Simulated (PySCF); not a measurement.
## [C4H5O]+: core ionisation energies

Compound: C4H5O (charge +1).
Cartesian coordinates in Å at the PBE0-D3(BJ)/def2-SVP level; atoms count from 1:
```
atom  x, y, z in Å
C1    -0.975   -0.075   -1.556
C2    -0.294   -0.509   -0.497
C3     1.100    0.010   -0.162
C4     0.959    1.020    0.843
O5     0.773    1.805    1.617
H6    -0.589    0.686   -2.242
H7    -1.958   -0.498   -1.785
H8    -0.687   -1.273    0.180
H9     1.614    0.492   -1.017
H10    1.782   -0.762    0.246
```

Computed with PySCF 2.14.0, delta-SCF UKS SCAN, pcX-2 on the ionised atom, pcseg-1 elsewhere, spin-free X2C. Binding energies are ΔSCF values: E(core-ionised, relaxed orbitals) − E(ground state) at a fixed geometry, referred to the vacuum level.

**Question.** List the computed XPS lines with their assignment.

**Answer.** 
```csv
atom(s),environment,level,binding energy (eV),above the level's lowest (eV),count
C1,terminal =CH2 carbon,C 1s,296.02,0.00,1
C2,alkene CH carbon,C 1s,296.63,+0.61,1
C3,allylic carbon,C 1s,299.24,+3.22,1
O5,oxygen bonded to C,O 1s,548.04,0.00,1
```

Lowest listed C 1s: C1, bonded to C (double bond) and 2 H. Highest, 3.22 eV above it: C3, bonded to 2 C and 2 H. Summing the Pauling electronegativity differences to the bonded atoms, each weighted by its formal bond order, gives -0.70 for the lowest site and -0.70 for the highest; the largest sum, -0.35, belongs to C2, 2.61 eV below the top.

**Question.** Which photon wavelength matches the O 1s of O5 threshold?

**Answer.** λ = hc/E = 12398.42 eV Å / 548.04 eV = 22.623 Å.

**Question.** Which photon energy gives electrons from O 1s of O5 a kinetic energy of 20 eV, and what is their de Broglie wavelength?

**Answer.** hν = 548.04 + 20 = 568.04 eV, recoil neglected; λ = 12.264 Å/√(E/eV) = 2.74 Å.

The list is incomplete; no value stands for C 1s of C4 (hole states with ⟨S²⟩ of 1 or more are left out). The species carries charge +1, so core ionisation leaves charge +2. Isolated species at its PBE0-D3(BJ)/def2-SVP geometry (one conformer only).

Cost: the PySCF run behind this (10 atoms in its input) took 50 s of wall time on one thread (processor not recorded).
